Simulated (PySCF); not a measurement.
**One shape, several levels: CN (SMILES [C]#N)**

Aim: a comparison of 5 runs (UHF/STO-3G, UHF/3-21G, UB3LYP/6-31G*, UPBE0/def2-SVP, UMP2/pcseg-2) of CN. 

The calculation is run with PySCF 2.14.0.

### Step 1. The molecule

The species is CN (2 atoms), meant as a doublet with charge 0. SMILES: `[C]#N`. Geometry: relaxed at PBE0-D4/def2-TZVP.

Bond lengths: C1–N2 1.160 Å.

### Step 2. Energy and gradient at UHF/STO-3G (run 1)

input.py reads:

```python
import pyscf.grad
from pyscf import gto, scf

system = gto.Mole()
system.atom = '''
C      0.936548    -0.303112     0.482258
N     -0.936548     0.303112    -0.482258
'''
system.spin = 1
system.basis = 'sto-3g'
system.unit = 'bohr'
system.verbose = 4
system.max_memory = 1860
system.build()

mf = scf.UHF(system)
mf.conv_tol = 1e-10
mf.kernel()
if not mf.converged:
    mf = mf.newton().run(mf.mo_coeff, mf.mo_occ)

energy = mf.e_tot
print('Final energy', energy)
grad = mf.Gradients().kernel()
mf.analyze()
```

The run is started by

```
OMP_NUM_THREADS=1 python input.py
```

Standard output:

```text
PySCF version 2.14.0

[... 115 lines left out ...]
SCF not converged.
SCF energy = -90.9783995513191 after 50 cycles  <S^2> = 0.86274138  2S+1 = 2.1097312
[... 58 lines left out ...]
Total Energy =                         -91.019039534596772
[... 2 lines left out ...]
Two-electron Energy =                   51.286350184801208
[... 5 lines left out ...]
MO #1   energy= -15.3764726478171  | -15.3994200321513  occ= 1 | 1
[... 3 lines left out ...]
MO #10  energy= 1.11822779831444   | 1.18306169829427   occ= 0 | 0
[... 28 lines left out ...]
Dipole moment(X, Y, Z, Debye):  1.62779, -0.52683,  0.83820
```

Wall time 0.9 s (1 thread of Arm Neoverse V2, shared host); peak memory 0.12 GiB.

### Step 3. Energy and gradient at UHF/3-21G (run 2)

job.py reads:

```python
from pyscf import gto, scf

molecule = gto.Mole()
molecule.atom = '''
C    0.495600  -0.160400   0.255200
N   -0.495600   0.160400  -0.255200
'''
molecule.max_memory = 1860
molecule.basis = '3-21g'
molecule.charge = 0
molecule.verbose = 3
molecule.spin = 1
molecule.build()

mf = scf.UHF(molecule)
mf.conv_tol = 1e-10
mf.kernel()
if not mf.converged:
    mf = mf.newton().run(mf.mo_coeff, mf.mo_occ)

e_final = mf.e_tot
print('E(%s) = %.9f' % ('HF', e_final))
grad = mf.nuc_grad_method().kernel()
mf.analyze()
```

The run is started by

```
OMP_NUM_THREADS=1 python job.py
```

Standard output:

```text
SCF not converged.
SCF energy = -91.6432850618834 after 50 cycles  <S^2> = 0.85820824  2S+1 = 2.1054294
converged SCF energy = -91.68415623866  <S^2> = 1.1751691  2S+1 = 2.3876089
E(HF) = -91.684156239
--------------- SecondOrderUHF gradients ---------------
         x                y                z
0 C    -0.0282392259     0.0091395720    -0.0145412640
1 N     0.0282392259    -0.0091395720     0.0145412640
----------------------------------------------
**** MO energy ****
                             alpha | beta                alpha | beta
MO #1   energy= -15.5297235509316  | -15.5549518854256  occ= 1 | 1
MO #2   energy= -11.3049186084171  | -11.2505467440333  occ= 1 | 1
MO #3   energy= -1.27037650993228  | -1.28334636271332  occ= 1 | 1
MO #4   energy= -0.729285872569979 | -0.607455535746689 occ= 1 | 1
MO #5   energy= -0.548434849813232 | -0.536453766672638 occ= 1 | 1
MO #6   energy= -0.528350951605372 | -0.536453766672556 occ= 1 | 1
[... 10 lines of this table left out ...]
MO #17  energy= 1.48195308689696   | 1.47894887085449   occ= 0 | 0
MO #18  energy= 2.66381438896351   | 2.6363846362941    occ= 0 | 0

To work with the spin densities directly, `use mulliken_meta_spin()` only printing them here.

 ** Mulliken spin pop alpha/beta on meta-lowdin orthogonal AOs **
 ** Mulliken Spin Density (per atom)  **
spin density of  0 C =      1.90678
spin density of  1 N =     -0.90678
 ** Mulliken pop alpha/beta on meta-lowdin orthogonal AOs **
 ** Mulliken atomic charges   ( Nelec_alpha | Nelec_beta ) **
charge of  0C =      0.12349  (     3.89165      1.98487 )
charge of  1N =     -0.12349  (     3.10835      4.01513 )
Dipole moment(X, Y, Z, Debye):  1.80070, -0.58279,  0.92724
```

Wall time 0.9 s (1 thread of Arm Neoverse V2, shared host); peak memory 0.12 GiB.

### Step 4. Energy and forces at UB3LYP/6-31G(d) (spherical functions) (run 3)

calc.py reads:

```python
from pyscf import gto, dft

mol = gto.M(
    atom='''
C      0.495600    -0.160400     0.255200
N     -0.495600     0.160400    -0.255200
''',
    max_memory=1860,
    verbose=3,
    basis='6-31g*',
    spin=1,
)

myscf = dft.UKS(mol, xc='b3lyp')
myscf.grids.level = 5
myscf.conv_tol = 1e-10
myscf.kernel()
if not myscf.converged:
    myscf = myscf.newton().run(myscf.mo_coeff, myscf.mo_occ)

energy = myscf.e_tot
print('E(%s) = %.9f' % ('B3LYP', energy))
grad = myscf.nuc_grad_method().kernel()
myscf.analyze()
```

The run is started by

```
OMP_NUM_THREADS=1 python calc.py
```

Standard output:

```text
WARN: HOMO -0.316364264774559 >= LUMO -0.31636426477456

converged SCF energy = -92.7084082063974  <S^2> = 0.75721043  2S+1 = 2.0071975
E(B3LYP) = -92.708408206
--------------- UKS gradients ---------------
         x                y                z
0 C    -0.0264919968     0.0085742436    -0.0136412657
1 N     0.0264911200    -0.0085733723     0.0136420005
----------------------------------------------
**** MO energy ****
                             alpha | beta                alpha | beta
MO #1   energy= -14.4006997427123  | -14.3963350651768  occ= 1 | 1
MO #2   energy= -10.3006764728259  | -10.2856869860717  occ= 1 | 1
MO #3   energy= -0.959997186956129 | -0.937946272632671 occ= 1 | 1
MO #4   energy= -0.495834994150628 | -0.428224614762857 occ= 1 | 1
MO #5   energy= -0.401684571434351 | -0.377653747542831 occ= 1 | 1
MO #6   energy= -0.386903768921036 | -0.377653738793384 occ= 1 | 1
[... 20 lines of this table left out ...]
MO #27  energy= 2.525886716926     | 2.56504124737276   occ= 0 | 0
MO #28  energy= 2.83109141687549   | 2.87410342767113   occ= 0 | 0

To work with the spin densities directly, `use mulliken_meta_spin()` only printing them here.

 ** Mulliken spin pop alpha/beta on meta-lowdin orthogonal AOs **
 ** Mulliken Spin Density (per atom)  **
spin density of  0 C =      0.84495
spin density of  1 N =      0.15505
 ** Mulliken pop alpha/beta on meta-lowdin orthogonal AOs **
 ** Mulliken atomic charges   ( Nelec_alpha | Nelec_beta ) **
charge of  0C =      0.11084  (     3.36705      2.52210 )
charge of  1N =     -0.11084  (     3.63295      3.47790 )
Dipole moment(X, Y, Z, Debye):  1.09328, -0.35384,  0.56297
```

It took 3.6 s on 1 thread of Arm Neoverse V2, shared host; peak memory 0.35 GiB.

Run 4 isn't shown in full; the table further down has it.

### Step 5. Energy and gradient at UMP2/pcseg-2 (run 5)

calc.py reads:

```python
# [C]#N
from pyscf import gto, scf, mp

mol = gto.M(
    atom='''
C      0.495600    -0.160400     0.255200
N     -0.495600     0.160400    -0.255200
''',
    charge=0,
    basis='pcseg-2',
    max_memory=1860,
    verbose=4,
    spin=1,
)

mf = scf.UHF(mol)
mf.conv_tol = 1e-10
mf.kernel()
if not mf.converged:
    mf = mf.newton().run(mf.mo_coeff, mf.mo_occ)

pt = mp.MP2(mf, frozen=2).run()
energy = pt.e_tot
print('E(%s) = %.9f' % ('MP2', energy))
grad = pt.nuc_grad_method().kernel()
dip = mf.dip_moment()
pop, q = mf.mulliken_pop()
```

The run is started by

```
OMP_NUM_THREADS=1 python calc.py
```

Standard output:

```text
PySCF version 2.14.0

[... 114 lines left out ...]
converged SCF energy = -92.2326779455967  <S^2> = 1.1095238  2S+1 = 2.3319724
[... 14 lines left out ...]
Dipole moment(X, Y, Z, Debye):  1.90415, -0.61628,  0.98051
[... 8 lines left out ...]
charge of  1N =     -0.21221  (     3.16208      4.05013 )
```

Wall time 3.3 s (1 thread of Arm Neoverse V2, shared host); peak memory 0.3 GiB.

### Step 6. The series

| run | level | integration grid | frozen core orbitals | energy (Eh) | dipole moment (D) of the reference | HOMO energy (eV) | LUMO energy (eV) | wall time |
| --- | --- | --- | --- | --- | --- | --- | --- | --- |
| 1 | UHF/STO-3G | – | – | -91.019040 | 1.91 | -12.63 | 3.63 | 0.9 s |
| 2 | UHF/3-21G | – | – | -91.684156 | 2.11 | -14.38 | 0.10 | 0.9 s |
| 3 | UB3LYP/6-31G* (spherical functions) | 5 | – | -92.708408 | 1.28 | -10.28 | -6.54 | 3.6 s |
| 4 | UPBE0/def2-SVP | 5 | – | -92.525624 | 1.46 | -10.77 | -6.23 | 3.6 s |
| 5 | UMP2/pcseg-2 | – | 2 | -92.505272 | 2.23 | -14.22 | -0.89 | 3.3 s |

### Step 7. What came out

| quantity | value |
| --- | --- |
| run 5: total energy | -92.50527 Eh |
| run 5: dipole moment (Hartree–Fock density) | 2.23 D |
| run 5: HOMO energy (Hartree–Fock orbitals) (highest over α and β) | -14.22 eV |
| run 5: LUMO energy (Hartree–Fock orbitals) (lowest over α and β) | -0.89 eV |
| run 5: correlation energy (2 core orbitals frozen) | -272.6 mEh |
| run 5: ⟨S²⟩ of the reference determinant | 1.110 |
| run 5: largest force on an atom | 6.067 eV/Å |

**Reading.** Over runs 1, 2, 3, 4 the dipole moment (its size) runs from 1.28 D (UB3LYP/6-31G*) to 2.11 D (UHF/3-21G). The two ends differ in method and basis. Totals of different functionals can't be ranked against each other. In run 1 the basis is minimal, so the values are rough. Spin contamination of the reference: run 1 ⟨S²⟩ = 1.22, run 2 ⟨S²⟩ = 1.18, run 5 ⟨S²⟩ = 1.11. All runs together took 12 s, the longest 3.6 s.
